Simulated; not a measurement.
**HF/cc-pVDZ run of C2H7B (SMILES BCC)**

What is the vertical singlet–triplet gap of C2H7B at HF/cc-pVDZ? 

Program for the calculation: unnamed code.

47 further runs of the same task are left out: 47 set aside as unsound or not needed. Runs told in other sessions of the task aren't counted.

## Step 1: Starting point

C2H7B: 10 atoms, total charge 0, spin state singlet. SMILES: `BCC`. The shape is that of a PBE0-D4/def2-TZVP optimisation.

Bond lengths: B1–C2 1.551 Å, C2–C3 1.522 Å, B1–H4 1.200 Å, B1–H5 1.199 Å, C2–H6 1.102 Å, C2–H7 1.102 Å, C3–H8 1.093 Å, C3–H9 1.093 Å, C3–H10 1.093 Å. Some angles: B1–C2–C3 118.3°, B1–C2–H6 106.6°, B1–C2–H7 106.4°, C3–C2–H6 111.1°, C3–C2–H7 111.1°, C2–B1–H4 122.2°, C2–B1–H5 119.5°, C2–C3–H8 112.2°, C2–C3–H9 111.1°, C2–C3–H10 111.1°.

## Step 2: A single-point energy at HF/cc-pVDZ

File job.yaml:

```yaml
crystal:
  periodic: [false, false, false]
  atoms:
    - {symbol: B, position_ang: [-0.923200, 0.854800, -0.729500]}
    - {symbol: C, position_ang: [0.421700, 0.293700, -0.199000]}
    - {symbol: C, position_ang: [0.384700, -0.913600, 0.727600]}
    - {symbol: H, position_ang: [-1.979600, 0.366600, -0.436300]}
    - {symbol: H, position_ang: [-0.919600, 1.807100, -1.458300]}
    - {symbol: H, position_ang: [0.950700, 1.138100, 0.271400]}
    - {symbol: H, position_ang: [1.046800, 0.094100, -1.084500]}
    - {symbol: H, position_ang: [1.384300, -1.226700, 1.039300]}
    - {symbol: H, position_ang: [-0.190300, -0.697600, 1.631400]}
    - {symbol: H, position_ang: [-0.092300, -1.767800, 0.240900]}
basis:
  gaussian:
    orbitals: cc-pVDZ
output: {orbitals: {seedname: orbitals}}
accuracy: high
hamiltonian:
  xc: hf
```

Run with:

```console
dft run job.yaml --threads 1 --pin off --max-ram 2610MiB --events-out events.jsonl --progress --plain --runs-dir runs
```

Log:

```text
Warning: RAYON_NUM_THREADS=1 ignored (pool sized by the plan → 1); use --threads N
Functional definition: HF
  name "HF"
  exchange = exact_x
  correlation = 0
1881 factors; integrals over basis functions are off by at most 3.1e-9 eV
mean field evaluation 1: about -2841.1078 eV, gradient 2.5e1 eV
mean field evaluation 2: about -2841.1083 eV, gradient 2.5e1 eV
mean field evaluation 4: about -2843.0410 eV, gradient 2.7e0 eV
mean field evaluation 8: about -2843.0684 eV, gradient 3.9e-3 eV
mean field -2843.06843767 eV, -104.4808379834 hartree, gradient 9.2e-9 eV, S^2 0.000000; 0 other end points of the search recorded, 0 dependent functions left out
reference -2843.06843767 eV, -104.4808379834 hartree; 12, 12 occupied and 65, 65 virtual orbitals, 1881 factors
Total energy: -2843.06843767 eV, -104.4808379834 hartree
```

Wall time 1.7 s (1 thread of Arm Neoverse V1, shared host); peak memory 0.18 GiB.

## Step 3: The triplet, same level

File in.yaml:

```yaml
crystal:
  periodic: [false, false, false]
  atoms:
    - {symbol: B, position_ang: [-0.923200, 0.854800, -0.729500]}
    - {symbol: C, position_ang: [0.421700, 0.293700, -0.199000]}
    - {symbol: C, position_ang: [0.384700, -0.913600, 0.727600]}
    - {symbol: H, position_ang: [-1.979600, 0.366600, -0.436300]}
    - {symbol: H, position_ang: [-0.919600, 1.807100, -1.458300]}
    - {symbol: H, position_ang: [0.950700, 1.138100, 0.271400]}
    - {symbol: H, position_ang: [1.046800, 0.094100, -1.084500]}
    - {symbol: H, position_ang: [1.384300, -1.226700, 1.039300]}
    - {symbol: H, position_ang: [-0.190300, -0.697600, 1.631400]}
    - {symbol: H, position_ang: [-0.092300, -1.767800, 0.240900]}
basis:
  gaussian: {orbitals: cc-pVDZ}
output: {orbitals: {seedname: orbitals}}
hamiltonian: {xc: hf}
accuracy: high
magnetization: {spin_polarized: true, initial_magnetization: 2}
```

Run with:

```console
dft run in.yaml --threads 1 --pin off --max-ram 2610MiB --events-out events.jsonl --progress --plain --runs-dir runs
```

Log:

```text
Warning: RAYON_NUM_THREADS=1 ignored (pool sized by the plan → 1); use --threads N
Functional definition: HF
  name "HF"
  exchange = exact_x
  correlation = 0
1881 factors; integrals over basis functions are off by at most 3.1e-9 eV
mean field evaluation 1: about -2835.0526 eV, gradient 1.6e1 eV
mean field evaluation 2: about -2835.1663 eV, gradient 1.6e1 eV
mean field evaluation 4: about -2837.3706 eV, gradient 2.5e0 eV
mean field evaluation 8: about -2837.5045 eV, gradient 3.6e-1 eV
mean field evaluation 16: about -2837.5815 eV, gradient 2.1e0 eV
mean field evaluation 32: about -2837.4850 eV, gradient 5.3e-1 eV
mean field evaluation 64: about -2836.4257 eV, gradient 9.8e0 eV
mean field evaluation 96: about -2837.3725 eV, gradient 2.1e-1 eV
mean field -2837.63270411 eV, -104.2810784594 hartree, gradient 3.0e-8 eV, S^2 2.012473; 3 other end points of the search recorded, 0 dependent functions left out
reference -2837.63270411 eV, -104.2810784594 hartree; 13, 11 occupied and 64, 66 virtual orbitals, 1881 factors
Total energy: -2837.63270411 eV, -104.2810784594 hartree
```

It took 5.1 s on 1 thread of Arm Neoverse V1, shared host; peak memory 0.22 GiB.

## Step 4: What came out

At HF/cc-pVDZ:

```
                                        quantity          value
                           singlet: total energy  -104.48084 Eh
                            singlet: HOMO energy      -12.16 eV
                            singlet: LUMO energy        2.56 eV
                          singlet: HOMO–LUMO gap       14.73 eV
                           triplet: total energy  -104.28108 Eh
     triplet: HOMO energy (highest over α and β)       -6.39 eV
      triplet: LUMO energy (lowest over α and β)       -1.81 eV
                                   triplet: ⟨S²⟩          2.012
vertical energy of the triplet above the singlet       5.436 eV
```

**Reading.** At this shape the triplet lies 5.44 eV (125 kcal/mol) above the singlet.
